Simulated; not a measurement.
**Rock-salt HfN: TO phonon frequency at X by level of theory**

No measured value is used here.

```csv
level (code),value (cm⁻¹),cell (Å³/atom)
LDA,523,11.15
PBE,489,11.76
PBEsol,511,11.40
r²SCAN,?,11.58
```

Some entries are withheld; supply them.


- r²SCAN, value (cm⁻¹): 507

Density-functional levels without +SOC have no spin–orbit coupling. Each level is taken at its own relaxed cell. Cutoffs differ between the levels. The program's density-functional and Hartree–Fock values are scalar-relativistic unless marked +SOC, with PAW data made under PBE.
